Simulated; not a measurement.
Species: S2, charge 0, multiplicity 3. 
Coordinates optimised at B3LYP-D3(BJ)/def2-TZVP:
SMILES: S=S
```xyz
2

S      0.0000     0.0000    -0.9518
S      0.0000     0.0000     0.9518
```
Charge 0, spin multiplicity 3.

Quantity: vertical singlet-triplet gap (E(singlet) - E(triplet); the singlet is one closed-shell determinant, which may describe it poorly; each state is the SCF solution reached for its spin; for the singlet the Hartree-Fock reference is unstable and T1 is 0.014), in kcal/mol. Conventions: valence correlation only, UHF/UKS for unpaired electrons, spin-orbit terms neglected. No relativistic terms. CBS marks a two-point X^-3 extrapolation of the correlation energy; Hartree-Fock from the larger set. The bracket is a focal-point correction in the basis named.

```
level                                                                      program  vertical singlet-triplet gap (kcal/mol)
-------------------------------------------------------------------------  -------  ---------------------------------------
HF/def2-SVPD                                                               unnamed                               (withheld)
MP2/aug-cc-pV(Q+d)Z                                                        unnamed                                     17.8
MP2/def2-QZVPPD                                                            unnamed                                     18.0
MP2/CBS(aug-cc-pV(T+d)Z,aug-cc-pV(Q+d)Z)                                   unnamed                                     17.3
RI-MP2/def2-TZVPPD                                                         unnamed                               (withheld)
SCS-MP2/aug-cc-pV(T+d)Z                                                    unnamed                               (withheld)
CCSD/def2-TZVPPD                                                           unnamed                                     19.4
RI-MP2/CBS(aug-cc-pV(T+d)Z,aug-cc-pV(Q+d)Z)+[CCSD(T)-MP2]/aug-cc-pV(Q+d)Z  unnamed                                     16.6
CCSD(T)/CBS(def2-TZVPPD,def2-QZVPPD)                                       unnamed                                     16.9
CCSD(T)/CBS(aug-cc-pV(T+d)Z,aug-cc-pV(Q+d)Z)                               unnamed                                     16.9
```

Problem. Some entries are withheld; supply them.

Solution. 
- HF/def2-SVPD, vertical singlet-triplet gap (kcal/mol): 33.5
- RI-MP2/def2-TZVPPD, vertical singlet-triplet gap (kcal/mol): 18.9
- SCS-MP2/aug-cc-pV(T+d)Z, vertical singlet-triplet gap (kcal/mol): 14.6
